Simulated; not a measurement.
## Structure relaxation of Y₂CuIr

These are results of DFT PBE, scalar-relativistic, plane waves, PAW, not measurements. Cutoff 420 eV, Γ-centred k mesh, Gaussian smearing, no spin polarisation in the final step.

A relaxed cell is given with its space group left out.

```yaml
crystal:
  lattice:
    - [3.90251, 0.00000, 0.00000]
    - [-1.95126, 3.37967, 0.00000]
    - [0.00000, 0.00000, 14.29515]
  atoms:
    - { symbol: Y, position: [0.33333, 0.66667, 0.36923] }
    - { symbol: Y, position: [0.66667, 0.33333, 0.86923] }
    - { symbol: Y, position: [0.66667, 0.33333, 0.63077] }
    - { symbol: Y, position: [0.33333, 0.66667, 0.13077] }
    - { symbol: Cu, position: [0.00000, 0.00000, 0.50000] }
    - { symbol: Cu, position: [0.00000, 0.00000, 0.00000] }
    - { symbol: Ir, position: [0.33333, 0.66667, 0.75000] }
    - { symbol: Ir, position: [0.66667, 0.33333, 0.25000] }
```

Energies over the elements count from the elements' standard structures at the same level, with no empirical corrections.

Task: What space group does it have?

Result: P6_3/mmc (No. 194). Conventional cell: a = 3.903 Å, c = 14.295 Å. Y has 3 Ir at 2.83 Å and 3 Cu at 2.93 Å (next Y at 3.41 Å); around Cu lie 6 Y at 2.93 Å; Ir has 6 Y at 2.83 Å.

Task: What is its formation energy per atom?

Result: -0.29 eV/atom.

Task: Is it a metal?

Result: Yes, bands cross the Fermi level on the 12×12×4 mesh.

The final run used a 12×12×4 mesh on its 8-atom cell and 0.10 eV smearing. The k mesh leaves about 4 meV/atom of noise in metals. Spin–orbit coupling is left out. The cell came from a trial start, so Y₂CuIr may not exist in this structure.

Cost: 4 runs of about 5.6 core-minutes in all, on Arm Neoverse V2 (shared hosts).